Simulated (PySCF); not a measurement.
Structure problem from calculated spectra and properties.

Formula: C4H8O.

| Item | Value |
| --- | --- |
| Rotational structure | rotational constants A, B, C: 7.804, 3.757, 2.844 GHz [GFN2-xTB] |
| Couplings | largest of the computed one-bond spin–spin couplings (means over like bonds): 13C–1H +169.0, 13C–1H +141.0, 13C–1H +133.8 (×6), 13C–13C +42.1, 17O–13C +33.5, 13C–13C +32.6 (×2) Hz [B3LYP/pcJ-1, spin–dipole term left out] |
| NMR, other nuclei | isotropic shieldings of nuclei other than C and H, by class: -352 (1 O) ppm [GIAO PBE0/pcSseg-1] |
| 13C NMR | chemical shifts (computed TMS as zero) by class: 209.8 (1 C), 44.9 (1 C), 18.1 (2 C) ppm [GIAO PBE0/pcSseg-1] |
| 1H NMR | chemical shifts (computed TMS as zero) by class: 9.61 (1 H), 2.11 (1 H), 1.09 (6 H) ppm [GIAO PBE0/pcSseg-1] |
| Dipole | 2.90 D [PBE0/pcSseg-1] |

The electronic properties come from PySCF, for the isolated species, density fitting. Levels stand in brackets. The structure is a single GFN2-xTB conformer in the gas phase; no vibrational or solvent corrections. NMR classes are plain means over equivalent atoms (diastereotopic ones count apart unless rotation or inversion swaps them), as if these changed places fast.

Question: Give a SMILES that accounts for the data.

Answer: Numbering: `[CH3:1][CH:2]([CH3:3])[CH:4]=[O:5]`. Its formula, C4H8O, gives 1 degree of unsaturation: 0 rings and 1 π bond in the structure found. 4 carbons fall into 3 classes; from least to most shielded: aldehyde carbon [C4] (209.8 ppm), sp3 carbon next to a carbonyl [C2] (44.9 ppm), methyl carbon [C1/C3] (18.1 ppm, 2 C). Hydrogen classes from least to most shielded: 1 H on an aldehyde carbon, C4 (9.61 ppm), 1 H on an sp3 carbon next to a carbonyl, C2 (2.11 ppm), 6 H on 2 methyl carbons, C1/C3 (1.09 ppm). The other shieldings belong to: -352 ppm, aldehyde oxygen [O5]. The couplings run between: +169.0 Hz, aldehyde carbon [C4] and its hydrogen; +141.0 Hz, sp3 carbon next to a carbonyl [C2] and its hydrogen; +133.8 Hz, methyl carbon [C1] and its hydrogen (with 5 like pairs); +42.1 Hz, sp3 carbon next to a carbonyl [C2] and aldehyde carbon [C4]; +33.5 Hz, aldehyde oxygen [O5] and aldehyde carbon [C4]; +32.6 Hz, methyl carbon [C1] and sp3 carbon next to a carbonyl [C2] (with 1 like pair). By its constants the optimised geometry is an asymmetric top. Structure: `O=CC(C)C`. Computed isomers that give other values at the same levels: `OC1CCC1` (13C chemical shifts (computed TMS as zero) by class: 69.9 (1 C), 32.6 (2 C), 12.0 (1 C) ppm); `CCCC=O` (13C chemical shifts (computed TMS as zero) by class: 205.9 (1 C), 52.9 (1 C), 19.1 (1 C), 15.6 (1 C) ppm); `OCC1CC1` (13C chemical shifts (computed TMS as zero) by class: 73.5 (1 C), 17.4 (1 C), 3.6 (2 C) ppm). The assignments are read from this structure; whether some other isomer fits the data as well wasn't checked.

Shape of the structure used: `[CH3:1][CH:2]([CH3:3])[CH:4]=[O:5]`: C1–C2–C4–O5 122°.

Wall times with 13 atoms in the input: PBE0/pcSseg-1 NMR shielding (4 runs), 7.6 to 13 s each; B3LYP/pcJ-1 indirect spin-spin coupling, 34 s. They ran on one thread (processor not recorded). Each time covers all that its run computed.
